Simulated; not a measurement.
**Zinc-blende ZnS: surface energy of the (110) face (lowest termination tried) by level of theory**

No measured value is used here.

Problem. Put these levels in order of the surface energy of the (110) face (lowest termination tried) that they give for zinc-blende ZnS, smallest first: PBE, PBEsol, RPBE, r²SCAN.

Solution. RPBE (0.30 J/m²), PBE (0.42 J/m²), PBEsol (0.53 J/m²), r²SCAN (0.55 J/m²)

Computed faces are unreconstructed. RPBE: the PAW data were made under another functional than the one run. Each level is taken at its own relaxed cell. The program's density-functional and Hartree–Fock values are scalar-relativistic unless marked +SOC, with PAW data made under PBE.
